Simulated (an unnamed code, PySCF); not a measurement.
C2H6S (SMILES CCS): values from several kinds of calculation

| quantity | value | level | conditions |
|---|---|---|---|
| highest occupied level | -5.57 eV | PBE/def2-TZVPD, PySCF | [1] |
| highest occupied level | -5.58 eV | PBE/def2-TZVPD, PySCF | [2] |
| highest occupied level | -5.80 eV | r2SCAN/def2-TZVPD, PySCF | [1] |
| orbital gap | 4.86 eV | PBE/def2-TZVPD, PySCF | [2] |
| orbital gap | 4.87 eV | PBE/def2-TZVPD, PySCF | [1] |
| orbital gap | 5.60 eV | r2SCAN/def2-TZVPD, PySCF | [1] |
| atomisation energy | 771.3 kcal/mol | CCSD(T)/CBS(cc-pV(T+d)Z,cc-pV(Q+d)Z) + [CCSDT(Q) - CCSD(T)]/cc-pV(D+d)Z + core + X2C, the unnamed code | [3] |
| atomisation energy De | 3220.9 kJ/mol | RI-MP2/CBS(aug-cc-pV(T+d)Z,aug-cc-pV(Q+d)Z)+[CCSD(T)-MP2]/aug-cc-pV(T+d)Z, the unnamed code | [4] |

[1] gas phase, geometry ωB97X-D3(BJ)/def2-TZVP. [2] gas phase, geometry B3LYP-D3(BJ)/def2-TZVP. [3] electronic, to ground-state atoms. No spin-orbit coupling. [4] geometry B3LYP-D3(BJ)/def2-TZVP (unnamed code). Frozen core, no spin-orbit coupling.

Read each number with its level of theory.
